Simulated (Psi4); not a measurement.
# CS2 (carbon disulfide) at B3LYP/aug-cc-pVDZ (sweep point 4)

What is the vertical electron affinity of CS2 (carbon disulfide) at B3LYP/aug-cc-pVDZ (sweep point 4)? 

The calculation is run with Psi4 1.11.

### 1 The molecule

The species is CS2 (3 atoms), typed as a singlet with charge 0. SMILES: `S=C=S`. The shape is that of a PBE0-D4/def2-TZVP optimisation.

Bond lengths: S1–C2 1.548 Å, C2–S3 1.548 Å. Angles: S1–C2–S3 180.0°.

### 2 The energy at B3LYP/aug-cc-pVDZ (sweep point 4)

The input, cs2.in:

```
memory 1600 MB

molecule {
  S      1.357000    -0.156000     0.729100
  C      0.000000     0.000000     0.000000
  S     -1.357000     0.156000    -0.729100
  units angstrom
  symmetry c1
}

set basis aug-cc-pVDZ
set reference rks
set puream true
set scf_type pk
set dft_radial_points 99
set dft_spherical_points 590

energy('b3lyp')
```

Started as:

```console
$ psi4 cs2.in cs2.out -n 1
```

cs2.out, cut to the lines that bear on the results:

```text
[...]
  Running in c1 symmetry.
[...]
  Nuclear repulsion =  109.366273386320273
[...]
  Multiplicity = 1
[...]
  Nalpha       = 19
  Nbeta        = 19
[...]
    Number of basis functions: 77
[...]
   @RKS iter   1:  -834.37778177358018   -1.69525e-02   6.75909e-03 DIIS/ADIIS
[...]
   @RKS iter   7:  -834.53457193438589   -1.31011e-07   8.10304e-07 DIIS
[...]
    Orbital Energies [Eh]
    ---------------------
    Doubly Occupied:
       1A    -88.919447     2A    -88.919445     3A    -10.312946
       4A     -7.982393     5A     -7.982375     6A     -5.945235
       7A     -5.945232     8A     -5.940228     9A     -5.940228
      10A     -5.940227    11A     -5.940227    12A     -0.871762
      13A     -0.782139    14A     -0.513679    15A     -0.437012
      16A     -0.397233    17A     -0.397233    18A     -0.281033
      19A     -0.281033
[...]
  @RKS Final Energy:  -834.53457193438589
   => Energetics <=
    Nuclear Repulsion Energy =            109.3662733863202732
    One-Electron Energy =               -1367.7758923514579692
    Two-Electron Energy =                 469.6200872690478150
    DFT Exchange-Correlation Energy =     -45.7450402382959851
    Empirical Dispersion Energy =           0.0000000000000000
    VV10 Nonlocal Energy =                  0.0000000000000000
    Total Energy =                       -834.5345719343858946
[...]
 Multipole Moments:
 ------------------------------------------------------------------------------------
     Multipole            Electronic (a.u.)      Nuclear  (a.u.)        Total (a.u.)
 ------------------------------------------------------------------------------------
 L = 1.  Multiply by 2.5417464519 to convert [e a0] to [Debye]
 Dipole X            :          0.0000000            0.0000000            0.0000000
 Dipole Y            :          0.0000000            0.0000000            0.0000000
 Dipole Z            :          0.0000000            0.0000000            0.0000000
 Magnitude           :                                                    0.0000000
[...]
```

It took 19 s on 1 thread of Intel Xeon Platinum 8259CL at 2.50GHz (Skylake/Cascade Lake), shared host; peak memory 0.74 GiB.

### 3 The doublet anion at the same level

The input, job.in:

```
memory 1600 MB

molecule m {
  -1 2
  S      1.357000    -0.156000     0.729100
  C      0.000000     0.000000     0.000000
  S     -1.357000     0.156000    -0.729100
  units angstrom
  symmetry c1
}

set globals {
  basis                aug-cc-pVDZ
  reference            uks
  puream               true
  scf_type             pk
  dft_radial_points    99
  dft_spherical_points 590
  maxiter              150
}

E, wfn = energy('b3lyp', return_wfn=True)
```

Started as:

```console
$ psi4 job.in job.out -n 1
```

job.out, cut to the lines that bear on the results:

```text
[...]
  Running in c1 symmetry.
[...]
  Nuclear repulsion =  109.366273386320273
[...]
  Multiplicity = 2
[...]
  Nalpha       = 20
  Nbeta        = 19
[...]
    Number of basis functions: 77
[...]
   @UKS iter   1:  -834.19298199207833    1.67847e-01   9.51240e-03 ADIIS/DIIS
[...]
   @UKS iter   9:  -834.53557216403556   -1.15219e-07   5.39202e-07 DIIS
[...]
   @S^2 Observed:                7.548418287E-01
[...]
  @UKS Final Energy:  -834.53557216403556
   => Energetics <=
    Nuclear Repulsion Energy =            109.3662733863202732
    One-Electron Energy =               -1376.4365478965216880
    Two-Electron Energy =                 478.4954897898688273
    DFT Exchange-Correlation Energy =     -45.9607874437028912
    Empirical Dispersion Energy =           0.0000000000000000
    VV10 Nonlocal Energy =                  0.0000000000000000
    Total Energy =                       -834.5355721640355569
[...]
 Multipole Moments:
 ------------------------------------------------------------------------------------
     Multipole            Electronic (a.u.)      Nuclear  (a.u.)        Total (a.u.)
 ------------------------------------------------------------------------------------
 L = 1.  Multiply by 2.5417464519 to convert [e a0] to [Debye]
 Dipole X            :          0.0000000            0.0000000            0.0000000
 Dipole Y            :         -0.0000000            0.0000000           -0.0000000
 Dipole Z            :          0.0000000            0.0000000            0.0000000
 Magnitude           :                                                    0.0000000
[...]
```

Run time: 20 s. Hardware: 1 thread of Intel Xeon Platinum 8259CL at 2.50GHz (Skylake/Cascade Lake), shared host; peak memory 0.72 GiB.

### 4 What came out

Level: B3LYP/aug-cc-pVDZ (sweep point 4).

| quantity | value |
| --- | --- |
| singlet CS2: total energy | -834.53457 Eh |
| singlet CS2: dipole moment | 0.00 D |
| singlet CS2: HOMO energy | -7.65 eV |
| singlet CS2: LUMO energy | -2.13 eV |
| singlet CS2: HOMO–LUMO gap | 5.51 eV |
| doublet anion: total energy | -834.53557 Eh |
| doublet anion: HOMO energy (highest over α and β) | 1.96 eV |
| doublet anion: LUMO energy (lowest over α and β) | 3.50 eV |
| doublet anion: ⟨S²⟩ | 0.755 |
| vertical electron affinity (to the doublet anion) | 0.027 eV |

What this shows: At fixed nuclei the extra electron is bound by 0.03 eV (0.6 kcal/mol). The HOMO of this anion lies above zero, so its frontier levels hang on the basis. The HOMO (doublet anion) lies at positive energy, 1.96 eV: either the electron is unbound or self-interaction and a compact basis push the level up; values depend on the basis.
